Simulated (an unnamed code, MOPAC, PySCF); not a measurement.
Quantity: redistribution energy (mixed species minus the weighted end members), in kcal/mol, for 18 gas-phase cases. Each level is set beside frozen-core CCSD(T)/cc-pVTZ (unnamed code) at the same geometry; that level has limits of its own, so these are differences and not errors against nature. The cases were drawn at random from main-group species without core potentials whose T1 diagnostic is under 0.02 (0.04 for open shells) and whose DFT solution showed no instability where it was tested. HF, MP2 and DFT values come from PySCF or the unnamed code, semi-empirical ones (differences of heats of formation) from MOPAC.

```tsv
case	reference level	PBE-D3(BJ)/def2-TZVP
1 of 3 Cl replaced by OH of `ClB(Cl)Cl`	-3.51	-3.30
1 of 3 F replaced by Br of `[F][Ga]([F])[F]`	-0.27	-0.86
2 of 3 OH replaced by SiH3 of `[OH][Al]([OH])[OH]`	0.28	-0.22
2 of 4 Br replaced by H of `Br[Si](Br)(Br)Br`	-1.00	-0.47
1 of 3 OH replaced by NH2 of `[OH][Ga]([OH])[OH]`	1.04	1.20
1 of 4 OH replaced by NH2 of `O[Si](O)(O)O`	-0.42	-0.53
3 of 4 F replaced by H of `F[Si](F)(F)F`	5.19	4.77
1 of 4 F replaced by Br of `F[Si](F)(F)F`	1.66	1.05
2 of 3 F replaced by Br of `[F][Al]([F])[F]`	0.27	0.07
1 of 3 F replaced by CH3 of `[F][Al]([F])[F]`	-5.14	-5.71
2 of 3 OH replaced by SiH3 of `[OH][Ga]([OH])[OH]`	-1.13	-2.37
2 of 4 OH replaced by SH of `[OH][Ge]([OH])([OH])[OH]`	1.59	1.07
1 of 3 CH3 replaced by NH2 of `CB(C)C`	-9.31	-9.09
2 of 4 F replaced by Br of `F[Si](F)(F)F`	2.36	1.52
2 of 3 CH3 replaced by SiH3 of `CB(C)C`	2.55	2.20
2 of 3 Cl replaced by SiH3 of `[Cl][Ga]([Cl])[Cl]`	-3.18	-4.29
2 of 3 Br replaced by H of `[Br][Ga]([Br])[Br]`	-2.48	-3.23
2 of 3 Br replaced by OH of `BrB(Br)Br`	2.56	2.81
```

Q: How far do PBE and the other levels lie from the reference level over this set, and where does PBE do worst and best?

A: 
```csv
level,cases,mean signed difference,mean absolute difference,largest
B3LYP-D3(BJ)/def2-TZVP,7,0.00,0.25,+0.68
PBE-D3(BJ)/def2-TZVP,18,-0.36,0.51,-1.24
TPSSh-D3(BJ)/def2-TZVP,4,-0.43,0.43,-0.87
frozen-core MP2/cc-pVTZ,18,+0.25,0.30,+0.87
B3LYP/3-21G,18,-2.06,2.53,-7.66
B3LYP/6-311+G**,7,-0.49,0.77,-1.59
B3LYP/6-31G*,18,-1.35,1.48,-3.47
B3LYP/LANL2DZ,14,-0.80,1.77,-4.01
BP86/6-31G*,18,-1.30,1.49,-3.24
M06-2X/6-31G*,18,-0.75,0.95,-1.85
PBE/6-31G*,18,-1.35,1.57,-3.64
SVWN5/6-31G*,18,-1.15,1.64,-3.25
frozen-core MP2/6-31G*,18,-0.40,0.68,-1.19
HF/3-21G,18,-0.54,1.87,-5.27
HF/6-31G*,18,-0.68,0.95,-3.16
HF/STO-3G,18,-1.64,2.02,-7.71
HF/cc-pVTZ,18,-0.38,0.67,-2.90
AM1,18,+3.50,4.33,+14.9
PM3,18,+0.84,3.54,-9.58
PM6,18,-1.50,2.29,-6.95
PM7,18,+2.57,10.4,+106.6
```
PBE-D3(BJ)/def2-TZVP lies farthest off for 2 of 3 OH replaced by SiH3 of `[OH][Ga]([OH])[OH]` (-1.24 kcal/mol); 2 of 3 Cl replaced by SiH3 of `[Cl][Ga]([Cl])[Cl]` (-1.11 kcal/mol); 2 of 4 F replaced by Br of `F[Si](F)(F)F` (-0.84 kcal/mol). It lies closest for 1 of 4 OH replaced by NH2 of `O[Si](O)(O)O` (-0.11 kcal/mol); 1 of 3 OH replaced by NH2 of `[OH][Ga]([OH])[OH]` (+0.15 kcal/mol); 2 of 3 F replaced by Br of `[F][Al]([F])[F]` (-0.20 kcal/mol).
